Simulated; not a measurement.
The input, for the program:

```yaml
crystal:
  periodic: [false, false, false]
  atoms:
    - {symbol: P, position_ang: [-0.025451, -0.000319, -0.039986]}
    - {symbol: H, position_ang: [2.189641, 0.023486, 0.571248]}
    - {symbol: H, position_ang: [-0.715939, 1.166511, 0.327133]}
    - {symbol: H, position_ang: [-0.691615, -1.180191, 0.330378]}
basis:
  gaussian: {orbitals: def2-mTZVP}
total_charge: 1
magnetization: {spin_polarized: false, initial_magnetization: 1}
correlation: {method: mp4, electrons: valence}
scf: {lower_state_search: off}
output: {forces: true}
```

```sh
$ dft run in.yaml --threads 1 --pin off --events-out ev --progress --plain --max-ram 2393MiB
```

Question: One thing in this input was set wrong on purpose, beside settings that are merely unusual. What is the gravest fault, and what does the program do?

Answer: A method name that the input doesn't accept. How the run ends: refused.
```
Error: YAML parse error: error: line 12 column 23: unknown variant `mp4`, expected one of mp2, rpa, ccsd, ccsd_t, bccd, bccd_t, ccsdt, ccsdt_q, ccsdt_q_b, ccsdtq, fci, sc_nevpt2, fic_nevpt4_sd, fic_mrcisd_q, fic_mrcisd_q_relaxed
  --> <input>:12:23
   |
10 | total_charge: 1
11 | magnetization: {spin_polarized: false, initial_magnetization: 1}
12 | correlation: {method: mp4, electrons: valence}
   |                       ^ unknown variant `mp4`, expected one of mp2, rpa, ccsd, ccsd_t, bccd, bccd_t, ccsdt, ccsdt_q, ccsdt_q_b, ccsdtq, fci, sc_nevpt2, fic_nevpt4_sd, fic_mrcisd_q, fic_mrcisd_q_relaxed
13 | scf: {lower_state_search: off}
14 | output: {forces: true}
   |
```

Time and hardware: the CCSD(T)/def2-mTZVP run behind this (4 atoms in its input) lasted 0.03 s of wall time on one thread of Arm Neoverse V1. The host was shared, so the time is rough. The program was a development build.
